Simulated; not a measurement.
System: C₇H₁₄, charge 0, multiplicity 1. SMILES: CC/C=C(\C)CC
Coordinates optimised at B3LYP-D3(BJ)/def2-TZVP:
```xyz
21

C      3.0336     0.7132    -0.1198
C      2.0083    -0.3327     0.3336
C      0.6403     0.2527     0.5124
C     -0.4739    -0.0117    -0.1734
C     -0.5600    -1.0034    -1.3009
C     -1.7636     0.6966     0.1626
C     -2.8607    -0.2339     0.6925
H      4.0340     0.2816    -0.1910
H      3.0775     1.5482     0.5830
H      2.7655     1.1184    -1.0974
H      2.3381    -0.7572     1.2885
H      1.9932    -1.1607    -0.3758
H      0.5729     1.0046     1.2965
H     -1.1620    -1.8718    -1.0193
H      0.4141    -1.3668    -1.6197
H     -1.0512    -0.5505    -2.1672
H     -1.5629     1.4742     0.9025
H     -2.1371     1.2047    -0.7343
H     -3.1463    -0.9841    -0.0464
H     -3.7576     0.3328     0.9494
H     -2.5222    -0.7579     1.5887
```

PBE beside other levels, property by property. Valence correlation only, unless marked. Open shells are spin-unrestricted. Spin-orbit coupling is left out. No relativistic terms. Basis-set limits of correlation are two-point, X^-3; Hartree-Fock from the larger set. [CCSD(T)-MP2]/basis is that difference in the basis named. Rows marked 298 K are enthalpies with B3LYP-D3(BJ) harmonic zero-point and thermal terms. Enthalpies of formation rest on the atoms' values in the G2/97 table (older ones for B and Si), with no core term in the frozen-core levels. Frequencies are from the program. The coupled-cluster column is a level with limits of its own: (a) RI-MP2/CBS(aug-cc-pVTZ,aug-cc-pVQZ)+[CCSD(T)-MP2]/aug-cc-pVTZ; (b) RI-MP2/CBS(cc-pVTZ,cc-pVQZ)+[CCSD(T)-MP2]/cc-pVTZ.

```csv
property,PBE/def2-TZVPD,SVWN5/def2-TZVPD,wB97X-V/def2-TZVPD,"RI-MP2/CBS(cc-pVTZ,cc-pVQZ)",coupled cluster,measured
"C-H bond dissociation enthalpy, 298 K, to [CH2]C/C=C(\C)CC + H atom (kcal/mol)",97.2,109.1,100.7,102.0,102.2 (b),-
enthalpy of formation at 298 K by atomisation (kcal/mol),-44.2,-285.1,-15.7,-35.5,-15.7 (a),-18.4
```

Measured values: CRC Handbook, as tabulated in the package chemicals; they hold spin-orbit effects, and any other conformers, which all levels lack, and core correlation, which the frozen-core levels lack. This is an older compilation, not checked against later work.

As the rows show:
- C-H bond dissociation enthalpy, 298 K, to [CH2]C/C=C(\C)CC + H atom: PBE lies 5.0 kcal/mol below coupled cluster.
- enthalpy of formation at 298 K by atomisation: PBE lies 25.8 kcal/mol below the measured value.
